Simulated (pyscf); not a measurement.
PySCF, gas phase, ωB97X-D3(BJ)/def2-SVP geometries.

### Question
Estimate by transition-state theory the rate constant of H₃Si–AsH–GaH–AsH₂ + hydrogen (H₂) -> H₂As–GaH–AsH₂ + silane (SiH₄) (singlet surface; As–Si, H–H broken, As–H, H–Si formed) at 1200 K, with ωB97M-D3(BJ)/def2-TZVP energies (ideal gas, 1 atm, RRHO with modes under 100 cm⁻¹ raised to 100, one conformer, R ln 2 for chiral ones without a mode under 150 cm⁻¹; no tunnelling).

### Answer
The electronic barrier is 63.5 kcal/mol and the thermal terms add +38.4, so ΔG‡ = 102.0 kcal/mol. With k_BT/h = 2.50e+13 s⁻¹ and RT = 2.385 kcal/mol, and a volume of 1.64e-19 cm³ per molecule at 1 atm, k = 1.1e-24 cm³ molecule⁻¹ s⁻¹. Wigner's tunnelling factor for 1629i cm⁻¹ would be 1.16. A shift of 1 kcal/mol in the barrier changes k by a factor 1.5. On the product side the descent ends in a complex (not fully relaxed), 6.2 kcal/mol under the separated species and 60.7 kcal/mol under the saddle at ωB97X-D3(BJ)/def2-TZVP. At the saddle there is also a short Ga–Si contact. The relaxed H₃Si–AsH–GaH–AsH₂ has a Ga–Si contact too, though its silyl silicon has no lone pair to donate. One saddle was located; it need not be the lowest between these sides. Elements up to Kr have no core potential and no relativistic terms here.
